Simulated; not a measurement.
**Rock-salt ScN: smallest direct gap on the k points sampled by level of theory**

No measured value is used here.

```json
[
 {"level (code)": "RPBE", "value (eV)": "0.95"},
 {"level (code)": "r²SCAN", "value (eV)": "1.30"},
 {"level (code)": "HSE06", "value (eV)": "(withheld)"},
 {"level (code)": "r²SCAN0", "value (eV)": "2.98"},
 {"level (code)": "Hartree–Fock", "value (eV)": "9.50"}
]
```

Task: Fill in the missing entries.

Result: 
- HSE06, value (eV): 2.01

At these levels the smallest gap is indirect and lower: RPBE 0.02, r²SCAN 0.33, HSE06 0.92, r²SCAN0 1.86, Hartree–Fock 7.97 eV. Computed values are for a static lattice.  Values are at the measured cell. Cutoffs and k meshes differ between the levels. The program's density-functional and Hartree–Fock values are scalar-relativistic unless marked +SOC, with PAW data made under PBE.
